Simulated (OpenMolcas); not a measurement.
# C2H2O (ethynol): a chain of runs

Aim: a single-point energy (HF/def2-SVP), then a single-point energy (CASSCF(4,4)/def2-SVP), then the energy (CASPT2(4,4)/def2-SVP) of C2H2O (ethynol). 

The results are computed with OpenMolcas 26.06.

### Step 1. The system as given

C2H2O has 5 atoms, charge 0, and is taken as a singlet. SMILES: `C#CO`. The coordinates come from a GFN2-xTB relaxation.

Bond lengths: C1–C2 1.196 Å, C2–O3 1.304 Å, C1–H4 1.045 Å, O3–H5 0.964 Å. Angles: C1–C2–O3 177.7°, C2–C1–H4 178.6°, C2–O3–H5 110.9°.

### Step 2. A single-point energy at HF/def2-SVP (run 1)

File step1.inp:

```
* C2H2O Hartree-Fock

&GATEWAY
  Coord
  5
  bohr
  C     -1.94127785     0.08475422    -0.82067026
  C      0.00255113    -0.10196962     0.31668030
  O      2.07127211    -0.33261070     1.63725871
  H     -3.66140106     0.22134362    -1.78104798
  H      3.52887457     0.12848248     0.64779812
  Basis
  def2-SVP
  Group
  NoSym

&SEWARD

&SCF
  PrOrbitals
  0
```

Command:

```console
$ export MOLCAS_MEM=1860
$ pymolcas step1.inp > step1.log
```

Output:

```text
--- Start Module: gateway ---
[...]
--- Stop Module: gateway /rc=_RC_ALL_IS_WELL_ ---
--- Start Module: seward ---
[...]
      Basis functions           52
--- Stop Module: seward /rc=_RC_ALL_IS_WELL_ ---
--- Start Module: scf ---
[...]
       Convergence after  12 Iterations
[...]
::    Total SCF energy                               -151.5522843256
[...]
      Total spin, S                                     0.0000000000
[...]
      Total electronic charge=   22.000000
      Total            charge=   -0.000000
[...]
      Dipole Moment (debye):
      Origin of the operator (angstrom)=    0.1226   -0.0652    0.2393
                   X=  1.3287E+00               Y=  4.8397E-01               Z= -1.1234E+00           Total=  1.8060E+00
      Quadrupole Moment (debye*angstrom):
[...]
--- Stop Module: scf /rc=_RC_ALL_IS_WELL_ ---
[...]
```

Run time: 2.1 s. Hardware: 1 thread of Arm Neoverse V1, shared host; peak memory 0.38 GiB.

### Step 3. The energy at CASSCF(4,4)/def2-SVP (run 2)

File step2.input:

```
&GATEWAY
Coord
5
bohr
C     -1.94127785     0.08475422    -0.82067026
C      0.00255113    -0.10196962     0.31668030
O      2.07127211    -0.33261070     1.63725871
H     -3.66140106     0.22134362    -1.78104798
H      3.52887457     0.12848248     0.64779812
Basis=def2-SVP
Group=NoSym
&SEWARD
&RASSCF
FileOrb=$CurrDir/step1.ScfOrb
Spin=1
Nactel=4 0 0
Inactive=9
Ras2=4
OrbListing=Nothing
OrbAppear=Compact
```

Command:

```console
$ export MOLCAS_MEM=1860
$ pymolcas step2.input > step2.log
```

Output:

```text
--- Start Module: gateway ---
[...]
--- Stop Module: gateway /rc=_RC_ALL_IS_WELL_ ---
--- Start Module: seward ---
[...]
      Basis functions           52
--- Stop Module: seward /rc=_RC_ALL_IS_WELL_ ---
--- Start Module: rasscf ---
[...]
      Number of active orbitals                  4
[...]
      Spin quantum number                      0.0
[...]
      Active orbitals                            4
[...]
      Number of CSFs                            20
[...]
      Number of root(s) required                 1
[...]
 ###    WARNING: Large orbital rotation.                                     ###
 ###############################################################################
      Molecular orbital  12 of symmetry 1 MO space 2  weight is    0.454641
[...]
 ###    WARNING: Large orbital rotation.                                     ###
 ###############################################################################
      Molecular orbital  13 of symmetry 1 MO space 2  weight is    0.317221
[...]
 ###    WARNING: Large orbital rotation.                                     ###
 ###############################################################################
      Molecular orbital  14 of symmetry 1 MO space 3  weight is    0.370143
[...]
      Convergence after 22 iterations
[...]
      printout of CI-coefficients larger than  0.05 for root  1
      energy=    -151.617451
      conf/sym  1111     Coeff  Weight
             1  2200  -0.97298 0.94668
             6  2020   0.12147 0.01475
            10  udud   0.10699 0.01145
            14  0202   0.12637 0.01597
            15  uudd   0.09636 0.00929
      Natural orbitals and occupation numbers for root  1
      sym 1:   1.944251   1.946579   0.053342   0.055828
      ************************************************************************************************************************
      *                                                    Final results                                                     *
[...]
::    RASSCF root number  1 Total energy:   -151.61745091
[...]
      Total electronic charge=   22.000000
      Total            charge=   -0.000000
[...]
      Dipole Moment (debye):
      Origin of the operator (angstrom)=    0.1226   -0.0652    0.2393
                   X=  1.1624E+00               Y=  4.9884E-01               Z= -1.2138E+00           Total=  1.7531E+00
      Quadrupole Moment (debye*angstrom):
[...]
--- Stop Module: rasscf /rc=_RC_ALL_IS_WELL_ ---
[...]
```

Run time: 3 s. Hardware: 1 thread of Arm Neoverse V1, shared host; peak memory 0.38 GiB.

### Step 4. The energy at CASPT2(4,4)/def2-SVP (ipea shift 0.25 Eh, pt2 variant SS) (run 3)

File step3.input:

```
* C2H2O CASPT2
>>> EXPORT MOLCAS_PRINT=2

&GATEWAY
  COORD
  5
  bohr
  C     -1.94127785     0.08475422    -0.82067026
  C      0.00255113    -0.10196962     0.31668030
  O      2.07127211    -0.33261070     1.63725871
  H     -3.66140106     0.22134362    -1.78104798
  H      3.52887457     0.12848248     0.64779812
  BASIS
  def2-SVP
  GROUP
  NoSym

&SEWARD

&RASSCF
  FILEORB
  $CurrDir/step2.RasOrb
  SPIN
  1
  NACTEL
  4 0 0
  INACTIVE
  9
  RAS2
  4
  ORBLISTING
  Nothing
  ORBAPPEAR
  Compact

&CASPT2
  IMAGINARY
  0.2
```

Command:

```console
$ export MOLCAS_MEM=1860
$ pymolcas step3.input > step3.log
```

Output:

```text
--- Start Module: gateway ---
[...]
--- Stop Module: gateway /rc=_RC_ALL_IS_WELL_ ---
[...]
      Basis functions           52
[...]
--- Start Module: rasscf ---
[...]
      Number of active orbitals                  4
[...]
      Spin quantum number                      0.0
[...]
      Active orbitals                            4
[...]
      Number of CSFs                            20
[...]
      Number of root(s) required                 1
[...]
      Convergence after  4 iterations
[...]
      printout of CI-coefficients larger than  0.05 for root  1
      energy=    -151.617451
      conf/sym  1111     Coeff  Weight
             1  2200  -0.97298 0.94668
             6  2020   0.12147 0.01475
            10  udud   0.10699 0.01145
            14  0202   0.12637 0.01597
            15  uudd   0.09636 0.00929
      Natural orbitals and occupation numbers for root  1
      sym 1:   1.944251   1.946579   0.053342   0.055828
      ************************************************************************************************************************
      *                                                    Final results                                                     *
[...]
::    RASSCF root number  1 Total energy:   -151.61745091
[...]
      Total electronic charge=   22.000000
      Total            charge=   -0.000000
[...]
      Dipole Moment (debye):
      Origin of the operator (angstrom)=    0.1226   -0.0652    0.2393
                   X=  1.1624E+00               Y=  4.9884E-01               Z= -1.2138E+00           Total=  1.7531E+00
      Quadrupole Moment (debye*angstrom):
[...]
--- Stop Module: rasscf /rc=_RC_ALL_IS_WELL_ ---
--- Start Module: caspt2 ---
[...]
      E2 (Variational):          -0.3672010067
      Total energy:            -151.9846519164
[...]
      Reference weight:           0.90682
[...]
::    CASPT2 Root  1     Total energy:   -151.98465192
[...]
--- Stop Module: caspt2 /rc=_RC_ALL_IS_WELL_ ---
[...]
```

It took 2.4 s on 1 thread of Arm Neoverse V1, shared host; peak memory 0.38 GiB.

### Step 5. Results

| quantity | value |
| --- | --- |
| run 1, HF/def2-SVP: total energy | -151.55228 Eh |
| run 1, HF/def2-SVP: dipole moment | 1.81 D |
| run 1, HF/def2-SVP: HOMO energy | -10.29 eV |
| run 1, HF/def2-SVP: LUMO energy | 4.32 eV |
| run 1, HF/def2-SVP: HOMO–LUMO gap | 14.61 eV |
| run 2, CASSCF(4,4)/def2-SVP: total energy | -151.61745 Eh |
| run 2, CASSCF(4,4)/def2-SVP: dipole moment (CASSCF density) | 1.75 D |
| run 3, CASPT2(4,4)/def2-SVP: total energy | -151.98465 Eh |
| run 3, CASPT2(4,4)/def2-SVP: dipole moment (CASSCF density) | 1.75 D |
